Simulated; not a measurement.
Geometry optimisation, RKS PBE0-D4/def2-SVP.

Input:

```yaml
crystal:
  periodic: [false, false, false]
  atoms:
    - { symbol: "N", position_ang: [-1.1788, 0.8851, -1.2527] }
    - { symbol: C, position_ang: [-0.0416, 0.5637, -0.5274] }
    - { symbol: O, position_ang: [-0.3978, -0.5291, 0.2832] }
    - { symbol: C, position_ang: [0.8022, -0.8745, 1.1248] }
    - { symbol: F, position_ang: [1.7811, -1.2117, 0.3157] }
    - { symbol: H, position_ang: [-1.9718, 1.0746, -0.5829] }
    - { symbol: H, position_ang: [-1.4804, 0.1061, -1.7876] }
    - { symbol: H, position_ang: [0.7997, 0.3168, -1.2327] }
    - { symbol: H, position_ang: [0.2922, 1.4357, 0.1217] }
    - { symbol: H, position_ang: [-1.02197, -1.22178, 0.61593] }
    - { symbol: H, position_ang: [0.9988, -0.0619, 1.8141] }
basis:
  gaussian: { orbitals: def2-SVP }
hamiltonian:
  xc: pbe0
  dispersion: d4
relax:
  f_tol: 0.02
  max_steps: 50
```

Command:

```bash
$ dft run input.yaml --threads 2 --pin off --max-ram 3072MiB --backend cpu --events-out ev --progress --plain --runs-dir out
```

Question: Where does it end, and by what steps?

Answer: The run converged. After 17 steps the energy has fallen by 1.889 eV; C4 moved furthest, 0.43 Å. Parted: O3–C4 (1.51 → 1.81 Å).

| step | energy less start (eV) | largest force component (eV/Å) | accepted |
| --- | --- | --- | --- |
| 0 | 0.0000 | 3.762 | yes |
| 1 | -1.1713 | 1.229 | yes |
| 2 | -1.4495 | 1.123 | yes |
| 3 | -1.6146 | 0.843 | yes |
| 4 | -1.8277 | 0.309 | yes |
| 5 | -1.7426 | 2.004 | no |
| 6 | -1.8726 | 0.247 | yes |
| 7 | -1.8793 | 0.137 | yes |
| 8 | -1.8797 | 0.195 | yes |
| 9 | -1.8833 | 0.092 | yes |
| 10 | -1.8844 | 0.135 | yes |
| 11 | -1.8859 | 0.080 | yes |
| 12 | -1.8870 | 0.055 | yes |
| 13 | -1.8877 | 0.043 | yes |
| 14 | -1.8883 | 0.040 | yes |
| 15 | -1.8884 | 0.077 | yes |
| 16 | -1.8885 | 0.023 | yes |
| 17 | -1.8886 | 0.014 | yes |

```xyz
11
Properties=species:S:1:pos:R:3
N -1.283 0.874 -1.293
C -0.165 0.587 -0.498
O -0.420 -0.351 0.593
C 0.988 -1.146 1.397
F 1.844 -1.196 0.337
H -2.079 1.248 -0.787
H -1.565 0.135 -1.928
H 0.652 0.178 -1.110
H 0.196 1.483 0.025
H -0.858 -1.144 0.254
H 1.272 -0.184 1.902
```

Time of the run: 33 s on 2 threads of Intel(R) Xeon(R) Platinum 8488C (Sapphire Rapids), on a shared host, peak memory 0.23 GiB.
